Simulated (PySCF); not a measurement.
We consider rock-salt KCl, described by MP2 in PySCF (GTH pseudopotentials, Gaussian basis).

The cell has the measured lattice parameters. Conventional cell: a = 6.2929 Å, b = 6.2929 Å, c = 6.2929 Å, α = 90.00°, β = 90.00°, γ = 90.00°.

The correlation energy at a fixed k mesh 2×2×2:

```json
[
 {"basis": "DZ", "value (eV/atom)": "-2.5455"},
 {"basis": "TZ", "value (eV/atom)": "-4.7522"},
 {"basis": "QZ", "value (eV/atom)": "-5.7782"}
]
```

Problem. Taking the value to converge with the cardinal number X as X^(−3), extrapolate from the last two rows.

Solution. With y = y∞ + c/w and weights w = 27 and 64 for the last two rows, y∞ = (w2 y2 − w1 y1)/(w2 − w1) = (64 × -5.7782 − 27 × -4.7522)/37 = -6.5269 eV/atom, which lies 0.7487 beyond the last row. Successive pairs of rows give -5.6813, -6.5269. These two limits lie further apart than the second lies beyond the QZ row, so the rows don't yet follow the assumed X^(−3) law, and the limit is only a rough estimate.

The other settings are not extrapolated, so this is the limit in one setting alone.
